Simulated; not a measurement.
Born–Oppenheimer molecular dynamics of CHF3 + FH (7 atoms, charge 0, multiplicity 1). It starts from a relaxed structure.

Computed with an electronic-structure code, RKS B3LYP/def2-SVP.

* ensemble: NVT, Langevin thermostat
* time step: 0.5 fs
* steps asked: 300
* set temperature: 700 K
* friction: 1 /fs
* seed: 353371

Frames 0.5 fs apart, positions in Å.

Velocities at 40.0 fs (Å/ps):

```
F -7.18 -2.57 3.40
H -15.89 -13.18 -16.74
F -2.15 -7.92 2.22
C -21.30 -11.44 3.75
F 8.56 4.20 -7.08
F -3.94 -3.24 0.17
H 18.43 18.84 -38.27
```

```xyz
7
Properties=species:S:1:pos:R:3 time_fs=40.0 energy_less_start_eV=0.229 T=914
F -0.099 -0.656 -2.283
H 0.447 -0.126 -1.818
F -0.982 -0.713 0.762
C 0.075 0.119 0.825
F 1.131 -0.636 0.633
F -0.073 1.076 -0.128
H 0.097 0.648 1.869
7
Properties=species:S:1:pos:R:3 time_fs=40.5 energy_less_start_eV=0.195 T=541
F -0.100 -0.657 -2.281
H 0.438 -0.125 -1.819
F -0.982 -0.716 0.764
C 0.066 0.115 0.828
F 1.134 -0.633 0.630
F -0.075 1.074 -0.127
H 0.104 0.653 1.851
7
Properties=species:S:1:pos:R:3 time_fs=41.0 energy_less_start_eV=0.160 T=429
F -0.099 -0.658 -2.278
H 0.434 -0.110 -1.818
F -0.979 -0.716 0.766
C 0.062 0.114 0.831
F 1.135 -0.631 0.627
F -0.078 1.073 -0.125
H 0.104 0.650 1.844
7
Properties=species:S:1:pos:R:3 time_fs=41.5 energy_less_start_eV=0.130 T=976
F -0.097 -0.659 -2.274
H 0.433 -0.088 -1.820
F -0.974 -0.716 0.767
C 0.059 0.114 0.833
F 1.135 -0.629 0.624
F -0.083 1.076 -0.123
H 0.090 0.645 1.839
7
Properties=species:S:1:pos:R:3 time_fs=42.0 energy_less_start_eV=0.107 T=927
F -0.095 -0.662 -2.268
H 0.423 -0.067 -1.821
F -0.972 -0.715 0.769
C 0.055 0.117 0.836
F 1.137 -0.626 0.619
F -0.087 1.078 -0.122
H 0.074 0.642 1.824
7
Properties=species:S:1:pos:R:3 time_fs=42.5 energy_less_start_eV=0.113 T=1130
F -0.091 -0.665 -2.262
H 0.404 -0.057 -1.821
F -0.971 -0.717 0.773
C 0.051 0.120 0.838
F 1.142 -0.626 0.614
F -0.091 1.077 -0.123
H 0.065 0.649 1.809
7
Properties=species:S:1:pos:R:3 time_fs=43.0 energy_less_start_eV=0.132 T=871
F -0.087 -0.668 -2.256
H 0.380 -0.049 -1.809
F -0.970 -0.721 0.775
C 0.047 0.121 0.841
F 1.147 -0.627 0.610
F -0.093 1.076 -0.127
H 0.059 0.661 1.799
7
Properties=species:S:1:pos:R:3 time_fs=43.5 energy_less_start_eV=0.140 T=359
F -0.084 -0.670 -2.254
H 0.360 -0.043 -1.799
F -0.969 -0.725 0.776
C 0.048 0.122 0.842
F 1.151 -0.629 0.608
F -0.094 1.075 -0.129
H 0.066 0.667 1.794
7
Properties=species:S:1:pos:R:3 time_fs=44.0 energy_less_start_eV=0.157 T=451
F -0.083 -0.671 -2.253
H 0.349 -0.039 -1.802
F -0.966 -0.729 0.777
C 0.050 0.125 0.843
F 1.155 -0.629 0.607
F -0.094 1.076 -0.129
H 0.073 0.669 1.788
7
Properties=species:S:1:pos:R:3 time_fs=44.5 energy_less_start_eV=0.154 T=691
F -0.081 -0.672 -2.253
H 0.346 -0.031 -1.798
F -0.963 -0.733 0.778
C 0.050 0.129 0.844
F 1.159 -0.629 0.604
F -0.091 1.079 -0.128
H 0.074 0.675 1.790
7
Properties=species:S:1:pos:R:3 time_fs=45.0 energy_less_start_eV=0.151 T=765
F -0.080 -0.671 -2.253
H 0.344 -0.022 -1.788
F -0.963 -0.739 0.778
C 0.049 0.132 0.844
F 1.162 -0.628 0.597
F -0.088 1.081 -0.126
H 0.066 0.685 1.807
7
Properties=species:S:1:pos:R:3 time_fs=45.5 energy_less_start_eV=0.179 T=372
F -0.080 -0.670 -2.253
H 0.336 -0.022 -1.789
F -0.964 -0.742 0.780
C 0.049 0.135 0.846
F 1.164 -0.628 0.591
F -0.086 1.084 -0.124
H 0.054 0.690 1.813
```

Of the whole run (150 fs, mean temperature of the second half 677 K): A run of 0.15 ps of so small a system gives no equilibrium averages. The friction is so strong that the motion is overdamped, so the time scale means little.

Run time: 8.5 min on 1 thread of Intel(R) Xeon(R) 6975P-C (Granite Rapids) (shared host), peak memory 0.25 GiB.
